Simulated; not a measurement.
**How far each method lies from RCCSDT(Q) for [Br···H···SiH₂], singlet**

Geometry: a point of a hydrogen-transfer path between rigid fragments, not a stationary point.

```yaml
atoms:
  - { symbol: Br, position_ang: [-1.0081, 0.0159, 0.0000] }
  - { symbol: H, position_ang: [0.6299, 0.0159, 0.0000] }
  - { symbol: Si, position_ang: [2.6139, 0.0159, 0.0000] }
  - { symbol: H, position_ang: [3.2261, -0.8584, 1.0900] }
  - { symbol: H, position_ang: [3.2261, -0.8584, -1.0900] }
```

Basis cc-pVDZ. Correlated methods freeze the noble-gas cores and the filled d shells of p-block atoms, which leaves 14 electrons in 41 orbitals. Prefix R: restricted or restricted open-shell reference; prefix U: unrestricted. Active spaces: valence = (14e, 11o) chosen from the atoms' valence shells; pair = (2e, 2o) about the gap. No spin–orbit coupling is included, and no scalar relativity.

Full CI isn't at hand for all of this; RCCSDT(Q) serves as the reference, and is uncertain by about the last step of the cluster series. The frozen core follows each run's orbitals, which can shift R against U totals by a few meV for light atoms and by up to 0.1 eV past Ca.

The UHF ⟨S²⟩ is 0.563 and the T1 diagnostic (RCCSD) is 0.0125. The largest doubles amplitude (RCCSD) is 0.129.

```tsv
level	E − E(RCCSDT(Q)) (mEh)	share of correlation (%)	wall time
RHF	275.35	0.00	–
RMP2	49.17	82.14	–
CISD	35.22	87.21	1.4 s
RCCSD	8.29	96.99	–
RCCSD(T)	1.70	99.38	2.5 s
BCCD(T)	1.69	99.39	1.3 s
RCCSDT	0.54	99.81	–
CASSCF (pair space)	255.26	7.30	–
NEVPT2 (pair space)	46.85	82.98	2.7 s
MRCISD (pair space)	28.89	89.51	–
MRCISD+Q (pair space)	2.48	99.10	3 s
CASSCF (valence space)	200.40	27.22	–
NEVPT2 (valence space)	50.55	81.64	8 s
```

The correlation energy at RCCSDT(Q), counted from RHF, is -7.493 eV. That run took 12 s on 1 thread of AMD EPYC 7R43, shared host.

Run but not shown, since their state or frozen core can't be matched to the reference's or they repeat it: UHF, UMP2, UCCSD, UCCSD(T), UCCSDT, UCCSDT(Q).

Times hold each run's SCF and search for its determinant on a shared host, so for small cases they say little of a method's own cost; they ran on 1 thread of AMD EPYC 7R43.

Natural occupations of CASSCF (valence space) about the gap: 1.999 1.983 1.973 1.962 1.884 0.120 0.032 0.027 0.022; effectively unpaired electrons, Σ n²(2−n)², 0.12.
